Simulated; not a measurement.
**C2H3N: interaction energy of a dimer with the counterpoise correction, by script**

The task is the interaction energy of a dimer with the counterpoise correction, for C2H3N.

All numbers are computed with an electronic-structure code through its Python package. Level of theory: B3LYP+D3(BJ)/def2-SVP.

**1. The structure**

Bond lengths: C1–N2 1.183 Å, C1–C3 1.394 Å, N2–C3 1.544 Å, C1–H4 1.073 Å, C3–H5 1.101 Å, C3–H6 1.090 Å. Angles: C1–N2–C3 59.7°, N2–C1–C3 73.1°, N2–C1–H4 156.4°, C3–C1–H4 130.5°, C1–C3–N2 47.2°, C1–C3–H5 119.2°, C1–C3–H6 122.8°, N2–C3–H5 112.5°, N2–C3–H6 114.2°, H5–C3–H6 117.6°.

No structure file is read: the coordinates are typed or built in the script.

**2. The script**

File c2h3n_dimer.py:

```python
# -*- coding: utf-8 -*-
"""Binding of a C2H3N dimer at a trial geometry."""

from dataclasses import dataclass

import dft as az


@dataclass
class Settings:
    basis_set: str = "def2-SVP"
    functional: str = "b3lyp"
    vdw: str = "d3bj"


settings = Settings()

FIRST = [
    ("C", (-0.4856, -0.6224, -0.2445)),
    ("N", (0.4234, -1.0633, 0.3717)),
    ("C", (0.2957, 0.4603, 0.1559)),
    ("H", (-1.3921, -0.6535, -0.8176)),
    ("H", (1.0607, 0.8536, -0.5321)),
    ("H", (0.098, 1.0253, 1.0666)),
]
SECOND = [
    ("C", (3.651, 1.9179, -0.8303)),
    ("N", (3.8112, 3.0002, -1.2811)),
    ("C", (3.1483, 2.8239, 0.1023)),
    ("H", (3.6973, 0.8462, -0.8058)),
    ("H", (2.0743, 3.0678, 0.0884)),
    ("H", (3.7414, 3.2046, 0.9335)),
]

def energy(atoms, ghosts=()):
    molecule = az.Crystal.molecule()
    for symbol, xyz in atoms:
        molecule = molecule.atom(symbol, xyz)
    calc = (
        molecule.calculation()
        .basis(gaussian=settings.basis_set)
        .functional(settings.functional, dispersion=settings.vdw)
        .accuracy("medium")
        .scf(lower_state_search="light")
    )
    deck = calc.input()
    if ghosts:
        deck = deck.set(az.key.basis.gaussian.ghost_atoms, [{"symbol": s, "position_ang": list(xyz)} for s, xyz in ghosts])
    return az.Session.from_dict(deck).plan().execute().report["free_energy_ev"]

# monomers in their own basis and in the basis of the dimer
both = energy(FIRST + SECOND)
alone = energy(FIRST) + energy(SECOND)
ghosted = energy(FIRST, SECOND) + energy(SECOND, FIRST)
print(f"dimer {both:.6f} eV")
print(f"interaction, uncorrected   {23.060548 * (both - alone):8.3f} kcal/mol")
print(f"interaction, counterpoise  {23.060548 * (both - ghosted):8.3f} kcal/mol")
print(f"basis-set superposition    {23.060548 * (alone - ghosted):8.3f} kcal/mol")
```

**3. What the engine is handed**

The package turns the script's settings into the engine's input (first run):

```yaml
crystal:
  periodic: [false, false, false]
  atoms:
    - { symbol: C, position_ang: [-0.4856, -0.6224, -0.2445] }
    - { symbol: "N", position_ang: [0.4234, -1.0633, 0.3717] }
    - { symbol: C, position_ang: [0.2957, 0.4603, 0.1559] }
    - { symbol: H, position_ang: [-1.3921, -0.6535, -0.8176] }
    - { symbol: H, position_ang: [1.0607, 0.8536, -0.5321] }
    - { symbol: H, position_ang: [0.098, 1.0253, 1.0666] }
    - { symbol: C, position_ang: [3.651, 1.9179, -0.8303] }
    - { symbol: "N", position_ang: [3.8112, 3.0002, -1.2811] }
    - { symbol: C, position_ang: [3.1483, 2.8239, 0.1023] }
    - { symbol: H, position_ang: [3.6973, 0.8462, -0.8058] }
    - { symbol: H, position_ang: [2.0743, 3.0678, 0.0884] }
    - { symbol: H, position_ang: [3.7414, 3.2046, 0.9335] }
accuracy: medium
basis:
  gaussian:
    orbitals: def2-SVP
hamiltonian:
  xc: b3lyp
  dispersion: d3bj
scf:
  lower_state_search: light
```

**4. Running it**

Launch:

```bash
$ python c2h3n_dimer.py
```

Standard output:

```text
dimer -7214.647606 eV
interaction, uncorrected     -1.277 kcal/mol
interaction, counterpoise    -0.967 kcal/mol
basis-set superposition       0.310 kcal/mol
```

It took 9.6 s on 1 thread of Arm Neoverse V2, shared host; peak memory 0.26 GiB.

**5. What changed from run to run**

The engine's inputs for some of the other runs:

Run 2, against run 1:

```diff
@@ -10,6 +9,0 @@
-    - { symbol: C, position_ang: [3.651, 1.9179, -0.8303] }
-    - { symbol: "N", position_ang: [3.8112, 3.0002, -1.2811] }
-    - { symbol: C, position_ang: [3.1483, 2.8239, 0.1023] }
-    - { symbol: H, position_ang: [3.6973, 0.8462, -0.8058] }
-    - { symbol: H, position_ang: [2.0743, 3.0678, 0.0884] }
-    - { symbol: H, position_ang: [3.7414, 3.2046, 0.9335] }
```

Run 4, against run 1:

```diff
@@ -10,6 +9,0 @@
-    - { symbol: C, position_ang: [3.651, 1.9179, -0.8303] }
-    - { symbol: "N", position_ang: [3.8112, 3.0002, -1.2811] }
-    - { symbol: C, position_ang: [3.1483, 2.8239, 0.1023] }
-    - { symbol: H, position_ang: [3.6973, 0.8462, -0.8058] }
-    - { symbol: H, position_ang: [2.0743, 3.0678, 0.0884] }
-    - { symbol: H, position_ang: [3.7414, 3.2046, 0.9335] }
@@ -19,0 +14,7 @@
+    ghost_atoms:
+      - { symbol: C, position_ang: [3.651, 1.9179, -0.8303] }
+      - { symbol: "N", position_ang: [3.8112, 3.0002, -1.2811] }
+      - { symbol: C, position_ang: [3.1483, 2.8239, 0.1023] }
+      - { symbol: H, position_ang: [3.6973, 0.8462, -0.8058] }
+      - { symbol: H, position_ang: [2.0743, 3.0678, 0.0884] }
+      - { symbol: H, position_ang: [3.7414, 3.2046, 0.9335] }
```

Run 5, against run 1:

```diff
@@ -4,6 +3,0 @@
-    - { symbol: C, position_ang: [-0.4856, -0.6224, -0.2445] }
-    - { symbol: "N", position_ang: [0.4234, -1.0633, 0.3717] }
-    - { symbol: C, position_ang: [0.2957, 0.4603, 0.1559] }
-    - { symbol: H, position_ang: [-1.3921, -0.6535, -0.8176] }
-    - { symbol: H, position_ang: [1.0607, 0.8536, -0.5321] }
-    - { symbol: H, position_ang: [0.098, 1.0253, 1.0666] }
@@ -19,0 +14,7 @@
+    ghost_atoms:
+      - { symbol: C, position_ang: [-0.4856, -0.6224, -0.2445] }
+      - { symbol: "N", position_ang: [0.4234, -1.0633, 0.3717] }
+      - { symbol: C, position_ang: [0.2957, 0.4603, 0.1559] }
+      - { symbol: H, position_ang: [-1.3921, -0.6535, -0.8176] }
+      - { symbol: H, position_ang: [1.0607, 0.8536, -0.5321] }
+      - { symbol: H, position_ang: [0.098, 1.0253, 1.0666] }
```

**6. The engine's runs**

From the records of these 5 runs:

| run | system | ghost atoms | energy (eV) | SCF cycles | CPU time (s) |
| --- | --- | --- | --- | --- | --- |
| 1 | C4H6N2 | not set | -7214.6476 | 18 | 3 |
| 2 | C2H3N | not set | -3607.2962 | 16 | 0.8 |
| 3 | C2H3N | not set | -3607.2960 | 16 | 0.8 |
| 4 | C2H3N | a list of 6 | -3607.3030 | 16 | 2.3 |
| 5 | C2H3N | a list of 6 | -3607.3026 | 16 | 2.3 |

Totals carry meaning only in balanced differences at one level of theory.

**7. Results**

| quantity | value |
| --- | --- |
| interaction energy, uncorrected | -1.277 kcal/mol |
| interaction energy, counterpoise | -0.967 kcal/mol |
| runs compared | 5 |

**Reading.** The counterpoise correction takes away 24 % of the apparent binding. Uncorrected it is -1.277 kcal/mol, with the counterpoise correction -0.967 kcal/mol; the difference, 0.31 kcal/mol, is the superposition error. Reading the output:
- The dimer is a generated trial pose of unrelaxed monomers, not a minimum, so the figure is no binding energy, and the basis set is small.
- b3lyp holds the VWN-RPA fit, as in Gaussian; the form of ORCA and Turbomole is b3lyp5.
